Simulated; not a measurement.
How the smallest direct gap on the k points sampled of rutile MgF2 moves with the method

No measured gap is used here.

All levels are at the measured cell (10.86 Å³/atom) except rVV10, which is at its own relaxed cell (11.16 Å³/atom).

Put these levels in order of the smallest direct gap on the k points sampled that they give for rutile MgF2, smallest first: B3LYP (VWN-RPA form), G0W0@PBE, LDA, PBE, rVV10.

rVV10 (6.68 eV), LDA (6.80 eV), PBE (7.15 eV), B3LYP (VWN-RPA form) (9.70 eV), G0W0@PBE (11.99 eV)

Computed values are for a static lattice.  Since rVV10 is at a larger cell than the others, its close order with LDA needn't hold at one common cell. Cutoffs and k meshes differ between the levels. The program's density-functional and Hartree–Fock values are scalar-relativistic unless marked +SOC, with PAW data made under PBE.
